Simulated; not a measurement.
## A small benchmark: atomisation enthalpy at 298 K

6 molecules of light elements (H to F); the atomisation enthalpy at 298 K in kJ/mol, computed less measured. Shapes, held fixed at every level: PBE0-D4/def2-TZVP. Flexible molecules stand in one conformer, not always the lowest. Thermal terms are harmonic and unscaled (PBE0-D4/def2-TZVP); the spin-orbit lowering of the free atoms is taken from their spectra. Programs: an electronic-structure code. Measured values: Active Thermochemical Tables, CRC Handbook of Chemistry and Physics.

Levels: A = B3LYP-D4/def2-TZVPP; B = r2SCAN0-D4/def2-TZVPP; C = B2PLYP/def2-TZVPP.

```tsv
molecule	from tabulated heats	A	B	C
C3H4 (allene)	2832	+15	-33	-17
C2H7N (ethanamine)	3480	+15	-48	-29
C4H6 (2-butyne)	4030	+2	-48	-31
C4H6O (vinyl ether)	4438	+4	-70	-43
C5H7N (1-methylpyrrole)	5480	+16	-63	-42
C4H9N (pyrrolidine)	5306	+2	-61	-58
```

Which level does best on this set, which worst, and which err to one side?


```
                level           kind  mean error  mean absolute error  worst case
  B3LYP-D4/def2-TZVPP  global hybrid        +9.0                  9.0       C5H7N
r2SCAN0-D4/def2-TZVPP  global hybrid       -53.8                 53.8       C4H6O
    B2PLYP/def2-TZVPP  double hybrid       -36.7                 36.7       C4H9N
```

On this set B3LYP-D4/def2-TZVPP has the smallest mean absolute error and r2SCAN0-D4/def2-TZVPP the largest. B3LYP-D4/def2-TZVPP is too high in 6 of 6; r2SCAN0-D4/def2-TZVPP is too low in 6 of 6; B2PLYP/def2-TZVPP is too low in 6 of 6. Heats of the atoms come from ATcT where it has them. For r2SCAN0-D4/def2-TZVPP and B2PLYP/def2-TZVPP the error tends to grow with the atomisation enthalpy. The set is small.

Timing: 24 timed runs behind this (inputs of 7 to 14 atoms) took 1 s to 6.2 min of wall time each (median 4.8 s), on 2 to 4 threads of various AMD EPYC, Arm Neoverse and Intel Xeon processors (where recorded). Of these: r2SCAN0-D4/def2-TZVPP single point (6 runs), 1.4 to 7 s each; B3LYP-D4/def2-TZVPP single point (6 runs), 1 to 6.5 s each; PBE0-D4/def2-TZVP vibrational analysis (6 runs), 21 s to 6.2 min each. This isn't a like-for-like benchmark. Some hosts were shared with other jobs. The program was a development build.
